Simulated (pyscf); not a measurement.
F–CH(F)–O–SiH₃ -> O=CH–F + F–SiH₃ (elimination; singlet surface; C–F, O–Si broken, F–Si formed). Structures and frequencies: ωB97X-D3(BJ)/def2-SVP in PySCF. Energies in kcal/mol from the reactant's lowest minimum found.

| level | barrier | reaction energy |
|---|---|---|
| ωB97X-D3(BJ)/def2-TZVP | ___ | ___ |
| PBE/def2-TZVP | 26.0 | -5.2 |
| r²SCAN/def2-TZVP | 28.8 | -1.6 |
| B3LYP-D3(BJ)/def2-TZVP | 30.9 | -4.5 |
| ωB97M-D3(BJ)/def2-TZVP | ___ | -3.0 |
| HF/def2-TZVP | 43.5 | -4.5 |

Question: Complete the blanks.

Answer: 
- ωB97X-D3(BJ)/def2-TZVP, barrier: 32.2
- ωB97X-D3(BJ)/def2-TZVP, reaction energy: -0.9
- ωB97M-D3(BJ)/def2-TZVP, barrier: 30.7

The functionals in the table span 6.2 kcal/mol in this barrier, from PBE to ωB97X-D3(BJ). This is the saddle that the search found; another between the same sides may lie lower.
